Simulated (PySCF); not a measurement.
Predicted microwave data (PBE0-D3(BJ)/def2-SVP geometry optimisation, gas phase in PySCF) for one isomer of C5H9N:

| Quantity | Value |
| --- | --- |
| Rotational constants | A = 6609, B = 2270, C = 1893 MHz |
| Dipole components | \|μa\| = 0.44 D, \|μb\| = 0.78 D, \|μc\| = 1.12 D |
| Inertial defect | -32.21 u·Å² |
| κ | -0.84 |

Question: Which structure is it? (One computed conformer of each.)
A. `[CH3:1][C@H:2]1[CH:3]=[N:4][CH2:5][CH2:6]1` with C1–C2–C3–N4 138°, C3–N4–C5–C6 -14°, N4–C5–C6–C2 21°, C1–C2–C6–C5 -144°
B. `[H]/[N:6]=[CH:5]/[CH2:4][C:2](=[CH2:1])[CH3:3]` with C1–C2–C4–C5 -105°, C2–C4–C5–N6 -113°
C. 2-methyl-1-pyrroline (`CC1=NCCC1`)

Answer: B. It is [H]/N=C/CC(=C)C, an asymmetric top, point group C1. The candidates at the same level (rigid rotor, commonest isotopes):

```tsv
SMILES	A (MHz)	B (MHz)	C (MHz)	μa (D)	μb (D)	μc (D)	Δ (u·Å²)	point group	rotor
C[C@H]1C=NCC1	7016	3237	2435	1.72	1.22	0.55	-20.60	C1	asymmetric top
[H]/N=C/CC(=C)C	6609	2270	1893	0.44	0.78	1.12	-32.21	C1	asymmetric top
CC1=NCCC1	7145	3194	2336	0.22	1.98	0.03	-12.57	near Cs	asymmetric top
```

`CC1=NCCC1` has B 41 % too high; `C[C@H]1C=NCC1` has B 43 % too high. No structure here is proved a minimum.

Cost: 3 timed runs behind this (PBE0-D3(BJ)/def2-SVP geometry optimisation; inputs of 15 atoms) took 34 s to 2.5 min of wall time each, on one thread of Arm Neoverse N1 (where recorded). Some hosts were shared with other jobs.
